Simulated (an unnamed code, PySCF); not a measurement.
The pair A = CH4O (SMILES CO) (first 6 atoms), B = CH5N (SMILES CN); geometry from B3LYP-D3(BJ)/def2-TZVP.
(charge 0, multiplicity 1):
```xyz
13

C      0.7367     0.2766     0.2620
O      0.5017    -0.9136     0.9811
H     -0.1938     0.7666    -0.0550
H      1.3031     0.0207    -0.6346
H      1.3266     1.0048     0.8358
H      0.0076    -0.6872     1.7961
C      0.5494     0.0527     4.2876
N     -0.6630    -0.2254     3.5094
H      1.0558     0.9183     3.8601
H      1.2278    -0.7959     4.2023
H      0.3681     0.2491     5.3502
H     -1.3044     0.5581     3.5417
H     -1.1560    -1.0288     3.8813
```

Frozen-core correlation.

Codes used: unnamed code (Gaussian basis) for Hartree–Fock, density functionals and correlated methods; PySCF for the dispersion terms. Each number belongs to the level named beside it.

The monomers are drawn apart, rigid, along the line of their centres of mass. Counterpoise-corrected interaction energies (kcal/mol):

```
level                   R = 4.106 Å  R = 4.864 Å
----------------------  -----------  -----------
PBE/def2-TZVPPD             -4.3841      -1.9644
PBE-D3(BJ)/def2-TZVPPD      -5.0056      -2.2394
wB97M-V/def2-TZVPPD         -4.5723      -2.0620
CCSD(T)/aug-cc-pVDZ         -4.4354      -2.0338
```

Question: R is the distance of the centres of mass. Find the local exponent m of E ∝ R⁻ᵐ between the two points.

Answer: 
m = ln(E₁/E₂)/ln(R₂/R₁): PBE/def2-TZVPPD 4.7; PBE-D3(BJ)/def2-TZVPPD 4.7; wB97M-V/def2-TZVPPD 4.7; CCSD(T)/aug-cc-pVDZ 4.6. For scale, two fixed dipoles give m = 3, dipole and quadrupole 4, quadrupoles 5, and dispersion or dipole-induced dipole 6 at long range; at these distances several terms mix, and what is left of overlap and damping shifts m, so it need not match one of them.

The unnamed code is an electronic-structure program.
